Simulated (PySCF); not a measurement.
# doublet C2H5Al: an attempt with PySCF

Wanted: a single-point energy of C2H5Al.

The results are computed with PySCF 2.14.0.

3 further runs of the same task are left out: 3 set aside as unsound or not needed.

### Step 1. The system as given

The species is C2H5Al (8 atoms), meant as a doublet with charge 0. As SMILES of the parent species, `C=[CH][AlH2]`. The coordinates come from a PBE0-D4/def2-TZVP relaxation. That shape belongs to the parent species and isn't relaxed for this state.

Bond lengths: C1–C2 1.337 Å, C2–Al3 1.938 Å, C1–H4 1.089 Å, C1–H5 1.089 Å, C2–H6 1.090 Å, Al3–H7 1.588 Å, Al3–H8 1.588 Å. Angles: C1–C2–Al3 119.6°, C1–C2–H6 116.7°, Al3–C2–H6 123.7°, C2–C1–H4 121.7°, C2–C1–H5 123.0°, C2–Al3–H7 122.1°, C2–Al3–H8 116.8°, H4–C1–H5 115.3°, H7–Al3–H8 121.2°.

### Step 2. The job

geometry.xyz reads:

```xyz
8

C     -1.029900     0.829200    -0.357000
C      0.199000     0.651000     0.138100
Al     0.930800    -1.139300     0.262000
H     -1.636900    -0.008600    -0.695500
H     -1.495000     1.809300    -0.451900
H      0.735600     1.546100     0.452700
H      2.384000    -1.417900     0.837700
H      0.004400    -2.327000    -0.241900
```

run.py reads:

```python
from pyscf import gto, mcscf

molecule = gto.Mole()
molecule.atom = 'geometry.xyz'
molecule.max_memory = 1860
molecule.basis = 'pc-0'
molecule.symmetry = True
molecule.verbose = 3
molecule.spin = 1
molecule.build()

mf = molecule.RHF()
mf = mf.density_fit(auxbasis='def2-universal-jkfit')
mf.kernel()

cas = mcscf.CASSCF(mf, 10, 8)
cas.fix_spin_(ss=0.75)
cas.natorb = True
cas.kernel()
e_final = cas.e_tot
print('E = %.10f Eh' % e_final)
dip = mf.dip_moment()
pop, q = mf.mulliken_pop()
```

Run with:

```sh
$ OMP_NUM_THREADS=1 python run.py
```

Log:

```text
RuntimeError: Electron number 30 and spin 1 are not consistent
Note mol.spin = 2S = Nalpha - Nbeta, not 2S+1
```

Wall time 0.56 s (1 thread of Arm Neoverse V1, shared host); peak memory 0.096 GiB.

### Step 3. Reading the log

The input was rejected.

The telling line is `RuntimeError: Electron number 30 and spin 1 are not consistent`. What is wrong: the electron count doesn't fit the spin or reference typed: an even count needs an odd multiplicity, an odd count an even one. To mend it: multiplicity 1 in place of 2.
